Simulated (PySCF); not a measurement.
# Removing an electron from `c1c[nH]nn1`

Species: C₂H₃N₃.
Bonds: C1–C2 (aromatic), C2–N3 (aromatic), N3–N4 (aromatic), N4–N5 (aromatic), C1–N5 (aromatic). Hydrogens: H6 on C1; H7 on C2; H8 on N3.

Level: wB97X-D/def2-SVPD (PySCF). Frontier orbitals with their largest atomic shares (Löwdin; up to four atoms above 4 %):

```json
{"orbital": "HOMO−3", "ε (eV)": "-11.68", "main atoms": "N4 51 %, N5 28 %, C1 6 %, C2 5 %"}
{"orbital": "HOMO−2", "ε (eV)": "-10.83", "main atoms": "N5 35 %, N3 31 %, N4 12 %, C1 11 %"}
{"orbital": "HOMO−1", "ε (eV)": "-9.73", "main atoms": "N5 51 %, N4 26 %, C1 10 %, N3 8 %"}
{"orbital": "HOMO", "ε (eV)": "-9.67", "main atoms": "?"}
{"orbital": "LUMO", "ε (eV)": "1.60", "main atoms": "N4 29 %, N3 22 %, C2 20 %, N5 15 %"}
{"orbital": "LUMO+1", "ε (eV)": "2.26", "main atoms": "C2 35 %, H8 26 %, H7 20 %, N3 9 %"}
{"orbital": "LUMO+2", "ε (eV)": "2.92", "main atoms": "C1 30 %, N5 26 %, C2 18 %, N4 9 %"}
```

Problem. What vertical ionisation energy does ΔSCF give, and how far is −ε(HOMO) from it?

Solution. ΔSCF: 10.13 eV (978 kJ/mol; threshold wavelength 122 nm); ⟨S²⟩ of the doublet left behind is 0.775, against 0.75 for a pure doublet. −ε(HOMO) is 9.67 eV, 0.46 eV below it. In exact Kohn–Sham theory the two would be equal; wB97X-D (range-separated hybrid) falls short of its own ΔSCF value by 5 %. Holes in the HOMO−1 and HOMO−2 were tried too where these lie within 1.2 eV of the HOMO; the lowest converged state counts.

Problem. On which atoms does the HOMO lie?

Solution. C1 (aromatic CH next to a ring nitrogen) 28 %, C2 (aromatic CH next to a ring nitrogen) 28 %, N4 (pyridine-type nitrogen) 23 %, N3 (pyrrole-type nitrogen) 10 %, so no atom holds as much as 40 %. The HOMO−1 lies 0.06 eV lower.

Problem. What total energies stand behind the ΔSCF value?

Solution. E(N) = -241.97549 Eh and E(N − 1) = -241.60306 Eh at the same geometry, 0.37243 Eh apart.

Problem. With α = 42.0 au, estimate the like-pair dispersion coefficient by London's formula C6 = (3/4)α²I.

Solution. I = 0.3724 Eh, so C6 ≈ 493 au; the Casimir–Polder integral at the same level gives 775 au, 1.57 times as much.

Geometry: PBE0-D3(BJ)/def2-SVP; no solvent, vibrations or thermal averaging.

Note: wB97X-D ran without an empirical dispersion term, which enters the total energy and its gradient alone.

Timing: the TDDFT wB97X-D/def2-SVPD run behind this (8 atoms in its input) took 37 s (wall time) on one thread of Arm Neoverse V2, with a peak memory of 0.59 GiB. The host was shared with other jobs.
